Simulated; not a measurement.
Input file:

```yaml
crystal:
  periodic: [false, false, false]
  atoms:
    - {symbol: F, position_ang: [0.000000, 0.000000, 2.161233]}
    - {symbol: Mg, position_ang: [0.000000, 0.000000, -0.236767]}
    - {symbol: H, position_ang: [0.000000, 0.000000, -1.924467]}
basis:
  gaussian: {orbitals: 6-31G}
magnetization: {spin_polarized: false}
correlation: {method: bccd_t, electrons: outside_noble_gas}
```

```sh
$ dft run in.yaml --threads 1 --pin off --events-out ev --progress --plain --max-ram 2393MiB
```

Log:

```
239 factors; integrals over basis functions are off by at most 3.9e-4 eV
mean field evaluation 1: about -8148.5458 eV, gradient 3.7e1 eV
mean field evaluation 2: about -8148.5572 eV, gradient 3.7e1 eV
mean field evaluation 4: about -8151.5052 eV, gradient 1.9e0 eV
mean field evaluation 8: about -8151.5384 eV, gradient 1.9e-1 eV
mean field evaluation 16: about -8150.2179 eV, gradient 2.9e1 eV
mean field -8151.53877368 eV, -299.5635246213 hartree, gradient 2.7e-6 eV, S^2 0.000000; 0 other end points of the search recorded, 0 dependent functions left out
6 core orbitals not correlated: weight in the atoms' cores, before any rotation towards them, 1.000 or more for the frozen orbitals, at most 0.000 for the correlated occupied ones
reference -8151.53877368 eV, -299.5635246213 hartree; 5, 5 occupied and 13, 13 virtual orbitals, 239 factors
second order -4.22138734 eV of doubles, -0.00000000 eV of singles
cycle   1  -4.07613274 eV  change    1.5e-1 eV  update   1.0e-1
cycle   2  -4.28467943 eV  change   -2.1e-1 eV  update   5.3e-2
cycle   3  -4.35761148 eV  change   -7.3e-2 eV  update   2.9e-2
cycle   4  -4.35102967 eV  change    6.6e-3 eV  update   6.9e-3
cycle   5  -4.34156053 eV  change    9.5e-3 eV  update   2.4e-3
cycle   6  -4.34075034 eV  change    8.1e-4 eV  update   1.1e-3
cycle   7  -4.34102154 eV  change   -2.7e-4 eV  update   4.0e-4
cycle   8  -4.34087398 eV  change    1.5e-4 eV  update   1.9e-4
cycle   9  -4.34085061 eV  change    2.3e-5 eV  update   9.2e-5
cycle  10  -4.34093733 eV  change   -8.7e-5 eV  update   3.6e-5
cycle  11  -4.34093139 eV  change    5.9e-6 eV  update   1.9e-5
cycle  12  -4.34093150 eV  change   -1.1e-7 eV  update   7.5e-6
perturbative correction -0.10902136 eV, -0.0040064610 hartree
Total energy: -8155.98872654 eV, -299.7270573726 hartree
```

The singles that turn the determinant into the Brueckner one have T1 = 0.025.

For the same geometry and basis full CI lies 17.0 meV lower.

Ran on 1 thread of Arm Neoverse V1, shared host: 0.27 s wall, 0.14 GiB peak host memory.
